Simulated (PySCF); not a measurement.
Donors bound to Ga(H)3. Gas-phase values, no solvent. One relaxed conformer stands for each flexible species; it need not be the lowest. Strings in code marks are SMILES.

Level of theory: PBE-D3(BJ)/def2-TZVP // PBE0-D3(BJ)/def2-SVP (PySCF). All candidates: neutral, multiplicity 1. 

| Item | Result |
|---|---|
| HOMO–LUMO gap | 5.71 eV |
| dipole moment | 1.13 D |
| HOMO | -6.19 eV |

Question: Name which member has these values.
A. `N`
B. [Ga(H)3(N(CH3)3)]
C. `COC`
D. `S`

Answer: D, `S`. The others give [Ga(H)3(N(CH3)3)]: 5.80 eV, 4.61 D, -6.21 eV; `COC`: 6.40 eV, 1.06 D, -5.85 eV; `N`: 6.26 eV, 1.75 D, -6.07 eV
